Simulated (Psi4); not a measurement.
**H3O+ (oxonium): CASSCF(6,6)/def2-SVP (density fitting, density fitting for correlation, nat orbs yes, sweep point 4)**

What is the energy change on altering one bond length of H3O+ (oxonium) at CASSCF(6,6)/def2-SVP (density fitting, density fitting for correlation, nat orbs yes, sweep point 4)? 

The calculation is run with Psi4 1.11.

1 further run of the same task is left out (it didn't finish).

### 1 Starting point

The species is H3O+ (4 atoms), meant as a singlet with charge +1. SMILES: `[OH3+]`. Geometry: relaxed at PBE0-D4/def2-TZVP.

Bond lengths: O1–H2 0.978 Å, O1–H3 0.978 Å, O1–H4 0.978 Å. Angles: H2–O1–H3 113.0°, H2–O1–H4 113.0°, H3–O1–H4 113.0°.

### 2 A single-point energy at CASSCF(6,6)/def2-SVP (density fitting, density fitting for correlation, nat orbs yes, sweep point 4)

Contents of run.py:

```python
import psi4

psi4.set_memory('1600 MB')
psi4.set_num_threads(1)
psi4.set_output_file('h3o.out', False)

m = psi4.geometry("""
1 1
O      0.181970    -0.056700    -0.052760
H      0.219060     0.918440     0.015140
H     -0.408890    -0.368290    -0.767380
H      0.007860    -0.493450     0.805020
symmetry c1
""")

psi4.set_options({
    'basis': 'def2-SVP',
    'puream': True,
    'scf_type': 'df',
    'restricted_docc': [2],
    'active': [6],
    'mcscf_type': 'df',
    'mcscf_maxiter': 80,
    'mcscf_r_convergence': 0.0001,
    'mcscf_e_convergence': 1e-06,
    'nat_orbs': True,
})

E = psi4.energy("casscf")
print(f'total energy {E:.8f} hartree = {E * 27.211386:.5f} eV')
```

Launch:

```sh
python run.py
```

h3o.out:

```text
[...]
  Running in c1 symmetry.
[...]
  Nuclear repulsion =   13.956307360664804
[...]
  Multiplicity = 1
[...]
  Nalpha       = 5
  Nbeta        = 5
[...]
    Number of basis functions: 29
[...]
   @DF-RHF iter   1:   -76.21056922760400    8.12405e-02   8.85156e-03 ADIIS/DIIS
[...]
   @DF-RHF iter   9:   -76.24649168715790   -5.11591e-13   2.07292e-09 DIIS
[...]
    Orbital Energies [Eh]
    ---------------------
    Doubly Occupied:
       1A    -21.001292     2A     -1.780089     3A     -1.137082
       4A     -1.137051     5A     -0.952538
[...]
      Warning! Maxstep = 1.23, scaling to 0.50
   @DF-MCSCF  2:    -76.293865994580   -4.0790e-02  9.86e-03  1.80e-06    7    1  TS
[...]
   @DF-MCSCF Final Energy:  -76.330343655108706
[...]
    Warning: Norm of correction (root 0) is < 1.0E-13
   @CI  1:     0    -76.330343655109   0.0000E+00   1.6943E-13 c
   ==> Energetics <==
    SCF energy =          -76.246491687157913
    Total MCSCF energy =  -76.330343655108706
[...]
 Multipole Moments:
 ------------------------------------------------------------------------------------
     Multipole            Electronic (a.u.)      Nuclear  (a.u.)        Total (a.u.)
 ------------------------------------------------------------------------------------
 L = 1.  Multiply by 2.5417464519 to convert [e a0] to [Debye]
 Dipole X            :         -0.0070748           -0.5737000           -0.5807748
 Dipole Y            :          0.0022349            0.1787591            0.1809940
 Dipole Z            :          0.0020252            0.1663531            0.1683784
 Magnitude           :                                                    0.6311968
[...]
```

The script printed:

```text
total energy -76.33034366 hartree = -2077.05444 eV
```

It took 4.2 s on 1 thread of Intel Xeon at 2.70GHz, shared host; peak memory 0.19 GiB.

### 3 The distorted shape

Contents of calc.py:

```python
import psi4

psi4.set_memory(1600000000)
psi4.set_num_threads(1)
psi4.core.set_output_file('output.dat', False)

mol = psi4.geometry("""
1 1
O      0.321251     0.292683    -0.738951
H      0.358341     1.267823    -0.671051
H     -0.269609    -0.018907    -1.453571
H      0.007860    -0.493450     0.805020
symmetry c1
""")

psi4.set_options({
    'reference': 'rhf',
    'puream': True,
    'scf_type': 'df',
    'restricted_docc': [2],
    'active': [6],
    'mcscf_type': 'df',
    'mcscf_maxiter': 80,
    'mcscf_r_convergence': 0.0001,
    'mcscf_e_convergence': 1e-06,
    'nat_orbs': True,
})

result, w = psi4.energy('casscf/def2-SVP', return_wfn=True)
print('E =', round(result, 9))
```

Launch:

```sh
python calc.py
```

output.dat:

```text
[...]
  Running in c1 symmetry.
[...]
  Nuclear repulsion =   11.839487022870204
[...]
  Multiplicity = 1
[...]
  Nalpha       = 5
  Nbeta        = 5
[...]
    Number of basis functions: 29
[...]
   @DF-RHF iter   1:   -76.04095737895582   -1.74542e-01   1.08382e-02 DIIS/ADIIS
[...]
   @DF-RHF iter  11:   -76.09483755585531   -2.94165e-12   7.41924e-09 DIIS
[...]
    Orbital Energies [Eh]
    ---------------------
    Doubly Occupied:
       1A    -20.922788     2A     -1.645151     3A     -1.045826
       4A     -0.907979     5A     -0.836276
[...]
      Warning! Maxstep = 0.69, scaling to 0.50
   @DF-MCSCF  2:    -76.165349376414   -4.5540e-02  9.35e-03  6.14e-06   10    1  TS
[...]
   @DF-MCSCF Final Energy:  -76.199468077139926
[...]
    Warning: Norm of correction (root 0) is < 1.0E-13
   @CI  1:     0    -76.199468077140   0.0000E+00   8.0939E-14 c
   ==> Energetics <==
    SCF energy =          -76.094837555855307
    Total MCSCF energy =  -76.199468077139926
[...]
 Multipole Moments:
 ------------------------------------------------------------------------------------
     Multipole            Electronic (a.u.)      Nuclear  (a.u.)        Total (a.u.)
 ------------------------------------------------------------------------------------
 L = 1.  Multiply by 2.5417464519 to convert [e a0] to [Debye]
 Dipole X            :         -0.0276801           -0.6834784           -0.7111585
 Dipole Y            :         -0.1150416           -0.0966174           -0.2116590
 Dipole Z            :          0.2113670            0.7071947            0.9185617
 Magnitude           :                                                    1.1808054
[...]
```

On the terminal:

```text
E = -76.199468077
```

Wall time 3.9 s (1 thread of Intel Xeon at 2.70GHz, shared host); peak memory 0.2 GiB.

### 4 What came out

Level: CASSCF(6,6)/def2-SVP (density fitting, density fitting for correlation, nat orbs yes, sweep point 4).

```
                                                         quantity         value
                                        first shape: total energy  -76.33034 Eh
                                    distorted shape: total energy  -76.19947 Eh
energy change with the O1–H4 bond stretched from 0.978 to 1.761 Å      3.561 eV
```

What this shows: With the O1–H4 bond stretched from 0.978 to 1.761 Å the energy rises by 3.56 eV (344 kJ/mol). The first shape isn't relaxed at this level, so the change isn't measured from a minimum.
